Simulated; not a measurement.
Input file for the program: R-wB97X-V/def2-TZVPPD on CHN (SMILES C#N). Files ending in .json are basis or fitting sets from the Basis Set Exchange.

Input:
```yaml
crystal:
  periodic: [false, false, false]
  atoms:
    - {symbol: C, position_ang: [1.10801620, -0.16739859, 1.03910764]}
    - {symbol: N, position_ang: [0.22939679, 0.01627081, 1.74955533]}
    - {symbol: H, position_ang: [1.92702125, -0.33863846, 0.37684495]}
basis:
  gaussian:
    orbitals: def2-TZVPPD.json
hamiltonian:
  xc: {name: wB97X-V}
scf: {lower_state_search: off}
```

Output:

```
WARN dft: RAYON_NUM_THREADS=1 ignored (pool sized by the plan → 1); use --threads N
Functional definition: wB97X-V
these checks for a lower state are left out or cut short: stability, starts, cluster_reference, orbital_swaps, neighbouring_geometries, increment
integrals: 0.02 GiB planned
412 factors; their error is unknown
integrals: 0.05 GiB planned
112 factors; integrals over basis functions are off by at most 7.3e-5 eV
mean field: 0.23 GiB planned
mean field evaluation 1: about -2539.7640 eV, gradient 3.6e1 eV
mean field evaluation 2: about -2538.5242 eV, gradient 4.5e1 eV
mean field evaluation 4: about -2542.3588 eV, gradient 1.1e0 eV
mean field evaluation 8: about -2542.3640 eV, gradient 2.7e-1 eV
mean field evaluation 16: about -2542.3641 eV, gradient 8.0e-6 eV
mean field -2542.36409512 eV, -93.4301572195 hartree, gradient 8.0e-6 eV, S^2 0.000000; 0 other end points of the search recorded, 0 dependent functions left out
reference -2542.36409378 eV, -93.4301571702 hartree; 7, 7 occupied and 84, 84 virtual orbitals, 412 factors
Total energy: -2542.36409378 eV, -93.4301571702 hartree
Checks for a lower state left out: stability, starts, cluster_reference, orbital_swaps, neighbouring_geometries, increment
```

The run converged.

Cost: very roughly 0.9 core-seconds.
